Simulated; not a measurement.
Reactions of C2H5F2NO, SMILES `NCC(O)(F)F`.

Calculated with an electronic-structure code (gas phase, PBE0-D4/def2-TZVP geometries, no zero-point term in ΔE). CBS: MP2 limit from def2 TZ/QZ plus the TZ coupled-cluster correction, frozen cores. This one scheme is used for every species, atoms too. For atomizations the MP2-based limit and the directly extrapolated one differ by several kJ/mol either way, and by 10 to 25 for some Ge, Se and Sn compounds, so smaller differences from it don't rank the levels. No spin–orbit coupling; open shells (•) take unrestricted orbitals. Spin–orbit coupling would lower the free atoms: a little for C, F, O. One conformer a species, not always the lowest.

**Question.** Order these by ΔE at CCSD(T)/CBS, lowest first. (Best estimate.)
A. `NCC(O)(F)F` + H₂ → `NCC(F)F` + H₂O
B. `NCC(O)(F)F` → 2 C• + 2 F• + 5 H• + N• + O•
C. `NCC(O)(F)F` → `[CH2]` (triplet) + `NC(O)(F)F`
D. `NCC(O)(F)F` + `OCS` → `NCSCO` + `OC(F)F`
E. `NCC(O)(F)F` + H₂ → `CC(O)(F)F` + NH₃
F. `NCC(O)(F)F` + CH₄ → `CCN` + `OC(F)F`
G. `NCC(O)(F)F` → `NC(F)OCF`

**Answer.** E (-22.5 kcal/mol), A (-8.5 kcal/mol), D (+3.8 kcal/mol), F (+9.5 kcal/mol), G (+12.8 kcal/mol), C (+100.3 kcal/mol), B (+1020.0 kcal/mol).

Largest T1 diagnostic: 0.012, for `NC(F)OCF`.

Wall-clock times of runs on species here (2 to 12 atoms): PBE0-D4/def2-TZVP relaxation (14 runs), 0.15 to 42 s each; PBE0-D4/def2-TZVP vibrational analysis (12 runs), 0.15 s to 2.6 min each. They ran on 2 to 4 threads of various AMD EPYC, Arm Neoverse and Intel Xeon processors (where recorded). Some hosts were shared, and the program was a development build.
